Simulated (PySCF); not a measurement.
Molecule: SMILES Cn1cccc1, C5H7N.

Numbering as in the mapped SMILES `[CH3:1][n:2]1[cH:3][cH:4][cH:5][cH:6]1` (H(Xn): hydrogen on atom n).

Geometry PBE0-D3(BJ)/def2-SVP throughout; GIAO in PySCF 2.14, gas phase, one conformer, non-relativistic; equivalent atoms averaged; functional PBE0.

(1) How do the absolute shieldings σ depend on the basis set? (ppm; last column core-seconds on 1 thread of an Arm Neoverse V1, shared host)

(2) Which nucleus moves most, in ppm?

(3) Taking the largest basis, pcSseg-2 (314 functions), as the yardstick, rank the others by their worst heavy-atom deviation.

Answers

(1) 
```tsv
basis set	functions	C3/C6	C4/C5	C1	N2	H(C3)/H(C6)	H(C4)/H(C5)	H(C1)	core-s
pcSseg-0	68	62.3	73.1	154.8	102.9	26.67	26.90	29.18	4.8
cc-pVDZ	119	78.5	88.0	161.2	110.3	24.95	25.21	27.90	9.4
aug-cc-pVDZ	201	76.0	87.2	159.8	108.7	24.72	25.02	27.71	20
cc-pVTZ	278	64.9	74.0	151.3	93.8	24.72	25.00	27.73	33
IGLO-III	280	56.9	67.1	146.8	86.6	24.76	25.06	27.76	31
pcSseg-2	314	56.0	66.3	146.6	86.1	24.61	24.86	27.66	43
```

(2) N2 (pyrrole-type ring nitrogen): from 86.1 ppm with pcSseg-2 to 110.3 ppm with cc-pVDZ. The smallest spread is 1.52 ppm, at H(C1). Proton shifts span only some 12 ppm, so a few tenths of a ppm matter as much there as several ppm in carbon.

(3) IGLO-III 0.8 ppm (280 functions), cc-pVTZ 8.9 ppm (278 functions), pcSseg-0 16.8 ppm (68 functions), aug-cc-pVDZ 22.6 ppm (201 functions), cc-pVDZ 24.2 ppm (119 functions).

A small basis that lands close on one nucleus may do so by chance; judge by the trend and by all nuclei.
